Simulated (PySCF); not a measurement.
Molecule: SMILES CCCCNC, C₅H₁₃N.

Cartesian coordinates in Å; atom numbers follow the order of the lines, from 1:
```xyz
19

C    -2.974    0.748   -0.180
C    -1.552    0.563   -0.684
C    -0.589    0.086    0.392
C     0.828   -0.127   -0.110
N     1.721   -0.515    0.954
C     3.080   -0.734    0.534
H    -3.647    1.102   -0.976
H    -3.014    1.483    0.640
H    -3.387   -0.197    0.208
H    -1.182    1.515   -1.105
H    -1.547   -0.155   -1.523
H    -0.966   -0.860    0.824
H    -0.558    0.808    1.225
H     0.813   -0.858   -0.954
H     1.204    0.816   -0.547
H     1.359   -1.342    1.422
H     3.513    0.210    0.160
H     3.201   -1.487   -0.277
H     3.696   -1.055    1.388
```

Geometry PBE0-D3(BJ)/def2-SVP throughout; GIAO in PySCF 2.14, gas phase, one conformer, non-relativistic; equivalent atoms averaged; basis pcSseg-1.

For orientation, LC-wPBE gives these absolute shieldings σ: C4 135.5, C3 154.3, C2 167.0, C1 173.0, H14/H15 29.16, H12/H13 30.14, H7/H8/H9 30.34, H10/H11 30.26, H16 32.01 ppm.

A run gave: C4 120.9, C3 140.8, C2 154.3, C1 163.0, H14/H15 28.75, H12/H13 29.87, H7/H8/H9 30.17, H10/H11 29.90, H16 31.89 ppm (absolute shieldings σ).

Question: Which functional was used in that run?
A. PBE
B. HF
C. CAM-B3LYP
D. BHandHLYP

Answer: A. C4 tells them apart best: PBE gives 120.9, HF gives 141.1, CAM-B3LYP gives 125.5, BHandHLYP gives 128.9 ppm.

Wall times with 19 atoms in the input: HF/pcSseg-1 NMR shielding, 8.3 s; PBE/pcSseg-1 NMR shielding, 26 s; BHandHLYP/pcSseg-1 NMR shielding, 36 s; CAM-B3LYP/pcSseg-1 NMR shielding, 49 s; LC-wPBE/pcSseg-1 NMR shielding, 58 s. They ran on one thread of Arm Neoverse V1 (where recorded). This isn't a like-for-like benchmark. Some hosts were shared, so the times are rough.
